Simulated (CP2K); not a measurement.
# AM1 run of C4H7N (SMILES C#CNCC)

Aim: the vertical ionisation energy of C4H7N at AM1, from 2 runs. 

The calculation is run with CP2K 2026.2.

4 further runs of the same task are left out: 3 that didn't finish, 1 set aside as unsound or not needed.

## (1) The structure to begin with

The species is C4H7N (12 atoms), meant as a singlet with charge 0. As SMILES, `C#CNCC`. The shape is that of a GFN2-xTB optimisation. This is one conformer, not always the lowest.

Bond lengths: C1–C2 1.200 Å, C2–N3 1.340 Å, N3–C4 1.452 Å, C4–C5 1.522 Å, C1–H6 1.046 Å, N3–H7 1.013 Å, C4–H8 1.104 Å, C4–H9 1.094 Å, C5–H10 1.087 Å, C5–H11 1.089 Å, C5–H12 1.087 Å. Some angles: C1–C2–N3 176.1°, C2–N3–C4 117.3°, N3–C4–C5 109.8°, C2–C1–H6 178.1°, C2–N3–H7 113.6°, C4–N3–H7 113.5°, N3–C4–H8 112.1°, N3–C4–H9 107.3°, C5–C4–H8 109.6°, C5–C4–H9 110.2°.

## (2) A single-point energy at AM1

The input, job.inp:

```
&GLOBAL
  PROJECT_NAME job
  RUN_TYPE ENERGY
  PRINT_LEVEL MEDIUM
&END GLOBAL
&FORCE_EVAL
  METHOD QS
  &DFT
    &QS
      METHOD AM1
      EPS_DEFAULT 1.0E-10
      &SE
        &COULOMB
          CUTOFF [angstrom] 50
          RC_RANGE [angstrom] 0
        &END COULOMB
        &EXCHANGE
          CUTOFF [angstrom] 50
          RC_RANGE [angstrom] 0
        &END EXCHANGE
      &END SE
    &END QS
    &POISSON
      PERIODIC NONE
      POISSON_SOLVER ANALYTIC
    &END POISSON
    &SCF
      SCF_GUESS ATOMIC
      EPS_SCF 1.0E-06
      MAX_SCF 150
      ADDED_MOS 4
      &DIAGONALIZATION
        ALGORITHM STANDARD
      &END DIAGONALIZATION
      &MIXING
        METHOD DIRECT_P_MIXING
        ALPHA 0.4
      &END MIXING
    &END SCF
    &PRINT
      &MOMENTS
        PERIODIC F
        REFERENCE COM
        MAX_MOMENT 1
      &END MOMENTS
      &MO ON
        ENERGIES T
        OCCUPATION_NUMBERS T
        NDIGITS 6
        &EACH
          QS_SCF 0
        &END EACH
        ADD_LAST NUMERIC
      &END MO
      &HIRSHFELD OFF
      &END HIRSHFELD
    &END PRINT
  &END DFT
  &SUBSYS
    &CELL
      ABC 19.5 21.1 19.8
      PERIODIC NONE
    &END CELL
    &COORD
      UNIT bohr
      C     -2.3110784     4.2458367     2.7971915
      C     -0.8590317     2.7523294     1.9026141
      N      0.6968176     1.1203808     0.7497110
      C     -0.4414967    -1.0739314    -0.4421392
      C      1.4903514    -2.3829824    -2.1240522
      H     -3.5268526     5.5909059     3.5864545
      H      2.2647423     0.7072300     1.7687837
      H     -1.1849528    -2.4302256     0.9567494
      H     -2.0346114    -0.4016802    -1.5750489
      H      0.6231750    -3.9771932    -3.0862062
      H      3.0692554    -3.0787229    -1.0036524
      H      2.2137197    -1.0719849    -3.5304052
    &END COORD
    &TOPOLOGY
      &CENTER_COORDINATES
      &END CENTER_COORDINATES
    &END TOPOLOGY
  &END SUBSYS
&END FORCE_EVAL
```

The run is started by

```bash
$ OMP_NUM_THREADS=1 cp2k.psmp job.inp > job.out
```

The program printed:

```text
CP2K| version string:                                       CP2K version 2026.2
[...]
 GLOBAL| Method name                                                        CP2K
[...]
 GLOBAL| Run type                                                         ENERGY
[...]
                             - Atoms:                                         12
[...]
                             - Spherical basis functions:                     27
[...]
 Number of electrons:                                                         28
[...]
     1 P_Mix/Diag. 0.40E+00    0.0     0.73657235       -21.1239710319 -2.11E+01
[...]
    16 DIIS/Diag.  0.23E-06    0.0     0.00000081       -29.8982303871 -2.36E-11
  *** SCF run converged in    16 steps ***
  Core-core repulsion energy [eV]:                           2018.27420382372202
  Core Hamiltonian energy [eV]:                             -1263.53842304545492
  Two-electron integral energy [eV]:                        -3136.61600894768208
  Electronic energy [eV]:                                   -2831.84642751929596
  Total energy [eV]:                                         -813.57222369557394
  Atomic reference energy [eV]:                               815.80351079667435
  Heat of formation [kcal/mol]:                                51.45470699837397
[...]
 SE_DIPOLE| Moment [Debye]         -0.20609338       1.53232497      -0.20857140
 SE_DIPOLE| Derivative [a.u.]       0.00000000       0.00000000       0.00000000
 ENERGY| Total FORCE_EVAL ( QS ) energy [hartree]            -29.898230387116172
[...]
```

Run time: 1 s. Hardware: 1 thread of Intel Xeon Platinum 8488C (Sapphire Rapids), shared host; peak memory 0.19 GiB.

## (3) The doublet cation at the same level

The input, gas.inp:

```
&GLOBAL
  PROJECT_NAME gas
  RUN_TYPE ENERGY
  PRINT_LEVEL MEDIUM
&END GLOBAL

&FORCE_EVAL
  METHOD QS
  &DFT
    CHARGE 1
    MULTIPLICITY 2
    UKS T
    &QS
      METHOD AM1
      EPS_DEFAULT 1.0E-10
      &SE
        &COULOMB
          CUTOFF [angstrom] 50
          RC_RANGE [angstrom] 0
        &END COULOMB
        &EXCHANGE
          CUTOFF [angstrom] 50
          RC_RANGE [angstrom] 0
        &END EXCHANGE
      &END SE
    &END QS
    &POISSON
      PERIODIC NONE
      POISSON_SOLVER ANALYTIC
    &END POISSON
    &SCF
      SCF_GUESS ATOMIC
      EPS_SCF 1.0E-06
      MAX_SCF 100
      ADDED_MOS 8
      &DIAGONALIZATION
        ALGORITHM STANDARD
      &END DIAGONALIZATION
      &MIXING
        METHOD DIRECT_P_MIXING
        ALPHA 0.4
      &END MIXING
    &END SCF
    &PRINT
      &MOMENTS
        PERIODIC F
        REFERENCE COM
        MAX_MOMENT 1
      &END MOMENTS
      &MO ON
        ENERGIES T
        OCCUPATION_NUMBERS T
        NDIGITS 6
        &EACH
          QS_SCF 0
        &END EACH
        ADD_LAST NUMERIC
      &END MO
      &HIRSHFELD OFF
      &END HIRSHFELD
    &END PRINT
  &END DFT
  &SUBSYS
    &CELL
      ABC 19.5 21.1 19.8
      PERIODIC NONE
    &END CELL
    &COORD
      UNIT bohr
      C     -2.3110784     4.2458367     2.7971915
      C     -0.8590317     2.7523294     1.9026141
      N      0.6968176     1.1203808     0.7497110
      C     -0.4414967    -1.0739314    -0.4421392
      C      1.4903514    -2.3829824    -2.1240522
      H     -3.5268526     5.5909059     3.5864545
      H      2.2647423     0.7072300     1.7687837
      H     -1.1849528    -2.4302256     0.9567494
      H     -2.0346114    -0.4016802    -1.5750489
      H      0.6231750    -3.9771932    -3.0862062
      H      3.0692554    -3.0787229    -1.0036524
      H      2.2137197    -1.0719849    -3.5304052
    &END COORD
    &TOPOLOGY
      &CENTER_COORDINATES
      &END CENTER_COORDINATES
    &END TOPOLOGY
  &END SUBSYS
&END FORCE_EVAL
```

The run is started by

```bash
$ OMP_NUM_THREADS=1 cp2k.psmp -i gas.inp -o gas.out
```

The program printed:

```text
CP2K| version string:                                       CP2K version 2026.2
[...]
 GLOBAL| Method name                                                        CP2K
[...]
 GLOBAL| Run type                                                         ENERGY
[...]
                             - Atoms:                                         12
[...]
                             - Spherical basis functions:                     27
[...]
 Number of electrons:                                                         14
[...]
     1 P_Mix/Diag. 0.40E+00    0.0     0.37389949       -20.7154975381 -2.07E+01
[...]
    24 DIIS/Diag.  0.20E-06    0.0     0.00000090       -29.5867379581 -6.67E-12
  *** SCF run converged in    24 steps ***
  Core-core repulsion energy [eV]:                           2018.27420382372202
  Core Hamiltonian energy [eV]:                             -1229.27393221277271
  Two-electron integral energy [eV]:                        -3188.19271050198586
  Electronic energy [eV]:                                   -2823.37028746376564
  Total energy [eV]:                                         -805.09608364004373
  Atomic reference energy [eV]:                               815.80351079667435
  Heat of formation [kcal/mol]:                               246.91915566541493
[...]
 SE_DIPOLE| Moment [Debye]          0.66781567      -1.14181819      -2.03370704
 SE_DIPOLE| Derivative [a.u.]       0.00000000       0.00000000       0.00000000
 ENERGY| Total FORCE_EVAL ( QS ) energy [hartree]            -29.586737958057370
[...]
```

It took 1.1 s on 1 thread of Intel Xeon Platinum 8488C (Sapphire Rapids), shared host; peak memory 0.19 GiB.

## (4) Summary of results

Level: AM1.

```
                                          quantity           value
                       singlet C4H7N: total energy    -29.89823 Eh
                      singlet C4H7N: dipole moment          1.56 D
                        singlet C4H7N: HOMO energy        -9.05 eV
                        singlet C4H7N: LUMO energy         1.89 eV
                      singlet C4H7N: HOMO–LUMO gap        10.94 eV
                  singlet C4H7N: heat of formation   51.5 kcal/mol
                      doublet cation: total energy    -29.58674 Eh
doublet cation: HOMO energy (highest over α and β)       -16.58 eV
 doublet cation: LUMO energy (lowest over α and β)        -7.87 eV
                 doublet cation: heat of formation  246.9 kcal/mol
vertical ionisation energy (to the doublet cation)        8.476 eV
```

**Reading.** Removing an electron at fixed nuclei costs 8.48 eV (195 kcal/mol).
